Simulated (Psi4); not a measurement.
# [NH2]− (SMILES [NH2-]): PBE/aug-cc-pVDZ (sweep point 8)

Aim: the vertical ionisation energy of [NH2]− at PBE/aug-cc-pVDZ (sweep point 8), from 2 runs. 

The results are computed with Psi4 1.11.

## (1) The system as given

[NH2]−: 3 atoms, total charge -1, spin state singlet. As SMILES, `[NH2-]`. The shape is that of a PBE0-D4/def2-TZVPD optimisation.

Bond lengths: N1–H2 1.027 Å, N1–H3 1.027 Å. Angles: H2–N1–H3 101.8°.

## (2) A single-point energy at PBE/aug-cc-pVDZ (sweep point 8)

calc.py reads:

```python
import psi4

psi4.set_memory(1600000000)
psi4.set_num_threads(1)
psi4.core.set_output_file('run.log', False)

molecule = psi4.geometry("""
-1 1
N      0.64666428    -0.38361440     0.31879680
H      0.23716063     1.51404857     0.29479728
H     -0.88382491    -1.13043417    -0.61359407
units bohr
symmetry c1
""")

psi4.set_options({
    'basis': 'aug-cc-pVDZ',
    'reference': 'rks',
    'puream': True,
    'scf_type': 'pk',
    'dft_radial_points': 99,
    'dft_spherical_points': 590,
})

result = psi4.energy("pbe", molecule=molecule)
print(f'total energy {result:.8f} hartree = {result * 27.211386:.5f} eV')
for k, v in sorted(psi4.core.scalar_variables().items()):
    print(f'{k:45s} {v:18.10f}')
```

On the command line:

```bash
$ python calc.py
```

run.log (excerpt; [...] marks lines left out):

```text
[...]
  Running in c1 symmetry.
[...]
  Nuclear repulsion =    7.542852420928845
[...]
  Multiplicity = 1
[...]
  Nalpha       = 5
  Nbeta        = 5
[...]
    Number of basis functions: 41
[...]
   @RKS iter   1:   -55.26405471307272    1.35940e-01   2.60832e-02 ADIIS/DIIS
[...]
   @RKS iter   8:   -55.84566430193741   -3.18934e-07   4.30752e-07 DIIS
[...]
    Orbital Energies [Eh]
    ---------------------
    Doubly Occupied:
       1A    -13.679793     2A     -0.430534     3A     -0.103467
       4A      0.031152     5A      0.098998
[...]
  @RKS Final Energy:   -55.84566430193741
   => Energetics <=
    Nuclear Repulsion Energy =              7.5428524209288454
    One-Electron Energy =                 -93.1026289190685503
    Two-Electron Energy =                  37.4175725979591505
    DFT Exchange-Correlation Energy =      -7.7034604017568507
    Empirical Dispersion Energy =           0.0000000000000000
    VV10 Nonlocal Energy =                  0.0000000000000000
    Total Energy =                        -55.8456643019374113
[...]
 Multipole Moments:
 ------------------------------------------------------------------------------------
     Multipole            Electronic (a.u.)      Nuclear  (a.u.)        Total (a.u.)
 ------------------------------------------------------------------------------------
 L = 1.  Multiply by 2.5417464519 to convert [e a0] to [Debye]
 Dipole X            :          0.4802862           -0.9370214           -0.4567353
 Dipole Y            :         -0.2569826            0.5013879            0.2444053
 Dipole Z            :          0.0000000           -0.0000000            0.0000000
 Magnitude           :                                                    0.5180165
[...]
```

On the terminal:

```text
total energy -55.84566430 hartree = -1519.63793 eV
CURRENT ENERGY                                    -55.8456643019
CURRENT REFERENCE ENERGY                          -55.8456643019
DD SOLVATION ENERGY                                 0.0000000000
DFT FUNCTIONAL TOTAL ENERGY                       -55.8456643019
DFT TOTAL ENERGY                                  -55.8456643019
DFT VV10 ENERGY                                     0.0000000000
DFT XC ENERGY                                      -7.7034604018
GRID ELECTRONS ALPHA                                5.0000002084
GRID ELECTRONS BETA                                 5.0000002084
GRID ELECTRONS TOTAL                               10.0000004168
NUCLEAR REPULSION ENERGY                            7.5428524209
ONE-ELECTRON ENERGY                               -93.1026289191
PCM POLARIZATION ENERGY                             0.0000000000
PE ENERGY                                           0.0000000000
SCF ITERATION ENERGY                              -55.8456643019
SCF ITERATIONS                                      8.0000000000
SCF TOTAL ENERGY                                  -55.8456643019
TWO-ELECTRON ENERGY                                37.4175725980
XC GRID RADIAL POINTS                              99.0000000000
XC GRID SPHERICAL POINTS                          590.0000000000
XC GRID TOTAL POINTS                           171448.0000000000
```

Run time: 4.2 s. Hardware: 1 thread of Intel Xeon Platinum 8488C (Sapphire Rapids), shared host; peak memory 0.45 GiB.

## (3) Doublet neutral NH2 at the same level

h2n.py reads:

```python
import psi4

psi4.set_memory('1600 MB')
psi4.set_num_threads(1)
psi4.core.set_output_file('run.log', False)

geom = psi4.geometry("""
0 2
N      0.64666428    -0.38361440     0.31879680
H      0.23716063     1.51404857     0.29479728
H     -0.88382491    -1.13043417    -0.61359407
units bohr
symmetry c1
""")

psi4.set_options({
    'basis': 'aug-cc-pVDZ',
    'reference': 'uks',
    'puream': True,
    'scf_type': 'pk',
    'dft_radial_points': 99,
    'dft_spherical_points': 590,
    'maxiter': 150,
})

E, wfn = psi4.energy('pbe', molecule=geom, return_wfn=True)
print(f'pbe energy: {E:.10f} Eh')
```

On the command line:

```bash
$ python h2n.py
```

run.log (excerpt; [...] marks lines left out):

```text
[...]
  Running in c1 symmetry.
[...]
  Nuclear repulsion =    7.542852420928845
[...]
  Multiplicity = 2
[...]
  Nalpha       = 5
  Nbeta        = 4
[...]
    Number of basis functions: 41
[...]
   @UKS iter   1:   -55.65850029702880   -2.58505e-01   1.38851e-02 ADIIS/DIIS
[...]
   @UKS iter   7:   -55.81618692900256   -6.49194e-08   8.01604e-07 DIIS
[...]
   @S^2 Observed:                7.527048941E-01
[...]
    Orbital Energies [Eh]
    ---------------------
    Alpha Occupied:
       1A    -14.037718     2A     -0.784491     3A     -0.425795
       4A     -0.288545     5A     -0.274724
    Alpha Virtual:
       6A     -0.027996     7A      0.019894     8A      0.075669
       9A      0.080358    10A      0.106177    11A      0.132459
      12A      0.138100    13A      0.181090    14A      0.241269
      15A      0.241374    16A      0.271290    17A      0.406784
      18A      0.444928    19A      0.479717    20A      0.496665
      21A      0.544946    22A      0.601560    23A      0.669916
      24A      0.670912    25A      0.831907    26A      0.906946
[...]
  @UKS Final Energy:   -55.81618692900256
   => Energetics <=
    Nuclear Repulsion Energy =              7.5428524209288454
    One-Electron Energy =                 -90.0971797434331876
    Two-Electron Energy =                  34.2446698769368325
    DFT Exchange-Correlation Energy =      -7.5065294834350436
    Empirical Dispersion Energy =           0.0000000000000000
    VV10 Nonlocal Energy =                  0.0000000000000000
    Total Energy =                        -55.8161869290025621
[...]
 Multipole Moments:
 ------------------------------------------------------------------------------------
     Multipole            Electronic (a.u.)      Nuclear  (a.u.)        Total (a.u.)
 ------------------------------------------------------------------------------------
 L = 1.  Multiply by 2.5417464519 to convert [e a0] to [Debye]
 Dipole X            :          0.3336262           -0.9370214           -0.6033953
 Dipole Y            :         -0.1785119            0.5013879            0.3228760
 Dipole Z            :          0.0000000           -0.0000000            0.0000000
 Magnitude           :                                                    0.6843499
[...]
```

On the terminal:

```text
pbe energy: -55.8161869290 Eh
```

Wall time 4.5 s (1 thread of Intel Xeon Platinum 8488C (Sapphire Rapids), shared host); peak memory 0.45 GiB.

## (4) Outcome

Level: PBE/aug-cc-pVDZ (sweep point 8).

| quantity | value |
| --- | --- |
| singlet [NH2]−: total energy | -55.84566 Eh |
| singlet [NH2]−: HOMO energy | 2.69 eV |
| singlet [NH2]−: LUMO energy | 3.62 eV |
| singlet [NH2]−: HOMO–LUMO gap (to an unbound level, set by the basis) | 0.92 eV |
| doublet neutral NH2: total energy | -55.81619 Eh |
| doublet neutral NH2: dipole moment | 1.74 D |
| doublet neutral NH2: HOMO energy (highest over α and β) | -7.26 eV |
| doublet neutral NH2: LUMO energy (lowest over α and β) | -4.55 eV |
| doublet neutral NH2: ⟨S²⟩ | 0.753 |
| vertical detachment energy (to the doublet neutral) | 0.802 eV |

**Reading.** Removing an electron at fixed nuclei costs 0.80 eV (18.5 kcal/mol). −ε(HOMO) before ionisation, -2.69 eV, is 3.50 eV below this ionisation energy. The HOMO (singlet [NH2]−) lies at positive energy, 2.69 eV, as semi-local functionals often give for anions; only total energies tell whether the electron is bound.
